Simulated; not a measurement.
Input:
A basis named .json is the Basis Set Exchange file of that set.

Input:
```yaml
crystal:
  periodic: [false, false, false]
  atoms:
    - {symbol: P, position_ang: [-0.00000000, -0.00000000, -0.98809696]}
    - {symbol: P, position_ang: [0.00000000, 0.00000000, 0.98809696]}
basis:
  gaussian:
    orbitals: cc-pV_D+d_Z.json
total_charge: 1
magnetization: {spin_polarized: true, initial_magnetization: 1}
correlation: {method: ccsdt, electrons: outside_noble_gas}
```

Task: Which total energy does the run end on?

Result: -681.36238 Eh (CCSDT/cc-pV(D+d)Z). The basis has 46 functions.
